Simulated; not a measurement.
# C2H6S: ladder of methods at one geometry, by script

How do the methods compare on C2H6S, in result and in cost? A script is to give a ladder of methods at one geometry; the system is C2H6S. SMILES: CCS.

Computed with an electronic-structure code through its Python package. The levels of theory stand in the script.

**1. The system**

Bond lengths: C1–C2 1.517 Å, C2–S3 1.814 Å, C1–H4 1.095 Å, C1–H5 1.095 Å, C1–H6 1.095 Å, C2–H7 1.094 Å, C2–H8 1.094 Å, S3–H9 1.341 Å. Angles: C1–C2–S3 110.7°, C1–C2–H7 110.2°, C1–C2–H8 110.3°, S3–C2–H7 108.7°, S3–C2–H8 108.8°, H7–C2–H8 108.1°, C2–C1–H4 109.9°, C2–C1–H5 111.6°, C2–C1–H6 111.5°, H4–C1–H5 107.6°, H4–C1–H6 107.6°, H5–C1–H6 108.6°, C2–S3–H9 96.7°.

The script holds or builds the structure itself.

**2. Script**

File methods_c2h6s.py:

```python
from pathlib import Path

import dft as az
import numpy as np

config = {
    "basis": "cc-pVDZ",
}

GEOMETRY = """
C    -0.77790    0.52090    0.06690
C     0.10780   -0.69450   -0.13340
S     1.71060   -0.46230    0.68380
H    -1.74200    0.36460   -0.42830
H    -0.32780    1.42220   -0.36290
H    -0.97680    0.70290    1.12850
H    -0.37280   -1.58440    0.28380
H     0.27770   -0.86790   -1.20030
H     2.10120    0.59850   -0.03790
"""


def main() -> None:
    system = az.Crystal.molecule()
    for line in GEOMETRY.strip().splitlines():
        symbol, *xyz = line.split()
        system = system.atom(symbol, [float(v) for v in xyz])

    model = system.calculation().basis(gaussian=config["basis"]).scf(lower_state_search="standard")

    print("functional    E (Ha)        dipole (D)   HOMO (eV)  LUMO (eV)")
    for name in ["blyp", "b3lyp", "hf", "lda"]:
        summary = model.functional(name).forces().orbitals().run(runs_dir="runs").report
        lines = Path(summary["orbitals_path"]).read_text().splitlines()
        field_of = lambda key: [line.split("=")[1].strip() for line in lines if line.startswith(key)]
        orbitals = [(27.211386 * float(e), s, float(n)) for e, s, n in zip(field_of("Ene="), field_of("Spin="), field_of("Occup="))]
        homo = max(e for e, _, n in orbitals if n > 0.5)
        lumo = min(e for e, _, n in orbitals if n < 0.5)
        dipole = 4.803205 * np.linalg.norm(summary["charge_distribution"]["dipole_moment_e_ang"])
        print(f"{name:10s} {summary['free_energy_ev'] / 27.211386246:14.6f} {dipole:9.3f} {homo:11.3f} {lumo:10.3f}")


if __name__ == "__main__":
    main()
```

**3. The run**

Launch:

```sh
python methods_c2h6s.py
```

What it wrote:

```text
functional    E (Ha)        dipole (D)   HOMO (eV)  LUMO (eV)
blyp          -477.946295     1.511      -5.109      0.123
b3lyp         -478.033259     1.584      -6.314      0.706
hf            -476.763018     1.759      -9.543      4.286
lda           -475.856426     1.645      -5.357     -0.120
```

It took 6.2 s on 1 thread of Arm Neoverse V2, shared host; peak memory 0.2 GiB.

Lines on the test bed's own set-up are left out of the output.

**4. The runs side by side**

The 4 runs, in the order started:

| run | functional | energy (eV) | SCF cycles | CPU time (s) |
| --- | --- | --- | --- | --- |
| 1 | blyp | -13005.5812 | 17 | 1.7 |
| 2 | b3lyp | -13007.9477 | 16 | 2.2 |
| 3 | hf | -12973.3826 | 12 | 0.77 |
| 4 | lda | -12948.7130 | 17 | 1.1 |

Totals under unlike functionals or potentials can't be compared directly.

The fields below are those of run 1.

**5. Orbitals and fields**

The fields below are evaluated on a grid from the run's orbitals.

Frontier orbitals at BLYP/cc-pVDZ, with the share of their density that lies nearest to each atom:

| orbital | energy (eV) | lies on |
| --- | --- | --- |
| HOMO-1 | -7.39 | S3 52 %; C2 14 %; H4, H9 about 9 % each |
| HOMO | -5.11 | S3 79 %; H9 9 % |
| LUMO | 0.12 | S3 35 %; H9 30 %; H5, H8 about 8 % each |

ELF in a plane through or near 4 of the atoms.

Ten even steps from ' ' (0.00) to '@' (1.00):
```
                                                        
                                                        
                                                        
                                                        
            --====--        ==****++..                  
          --%%@@@@%%--    ..%%@@@@%%==..                
        ..++@@@@@@@@**    ::@@@@@@@@**..                
        ..++@@@@@@@@**..  ::@@@@@@@@++..                
      ....==%%@@@@%%==..  ..####++++******++--..        
    ..--==++####**++==----++##++::==@@@@@@@@%%==        
    --++##%%%%%%##******====%%%%**##@@@@@@@@@@++..      
    --**%%%%%%%%**++++**--==++**==++@@@@@@@@%%==        
    ..==**####**--::--****++++--..  ==##%%%%==..        
      ..--====::    ..--++**++--..      ..::            
                      ..--====--..                      
                        ..::--::                        
                                                        
                                                        
                                                        
                                                        
```
The map spans 9.0 Å across and 8.3 Å up, centred on the molecule. Atoms in the plane (x, y in Å): C2 (-0.3, -0.7), H4 (1.8, -0.2), H5 (0.7, 1.2), H9 (-1.9, 1.1).

log10 of the density (e/Å³) in the same plane.

Ten even steps from ' ' (-4.0) to '@' (1.0):
```
                                                        
                                                        
                            ........                    
          ..::::::::::....::::::::::::....              
      ..::::----------------========--::::..            
    ..::--==++++++++========++++++++====--::..          
    ::--====**####**++++==++**######++++==--::..        
  ..::--==++##%%%%##**++++**##%%%%##**++++==--::..      
  ::--==++**####%%##********##%%%%%%####**++==--::..    
..::--==++**################%%%%@@@@%%%%##**==--::..    
..::--==++**############%%%%%%%%%%%%%%%%##**==--::..    
  ::--==++++******####%%@@@@%%##########**++==--::..    
  ..----==++++++****####%%%%####**++++++++==--::..      
    ::::--========++****####****++======----::....      
      ..::::------====++****++++==----::::....          
          ....::::::--==========----....                
                ....::::--------::..                    
                    ..............                      
                                                        
                                                        
```
The map spans 9.0 Å across and 8.3 Å up, centred on the molecule. Atoms in the plane (x, y in Å): C2 (-0.3, -0.7), H4 (1.8, -0.2), H5 (0.7, 1.2), H9 (-1.9, 1.1).

On the surface of density 0.002 e/bohr³ the electrostatic potential runs from -1.01 V near S3 to 0.93 V near H9.

**6. Results**

| quantity | value |
| --- | --- |
| runs compared | 4 |
| HOMO-LUMO gap of the mean field (BLYP/cc-pVDZ) | 5.23 eV |

All 4 runs converged, in 12 to 17 cycles. Notes:
- The geometry is a force-field or estimated start, not a minimum of this method, and the basis set is short of its limit. A lower total doesn't mark the better method: functionals have no common bound, and MP2 and coupled cluster aren't variational.
- b3lyp holds the VWN-RPA fit, as in Gaussian; the form of ORCA and Turbomole is b3lyp5.
- Levels such as HOMO and LUMO are orbital energies: with these approximate functionals they aren't the ionisation energy and electron affinity, and their gap isn't the fundamental gap.
- For Al to Cl the sets with a tight d function, cc-pV(X+d)Z, are usual.
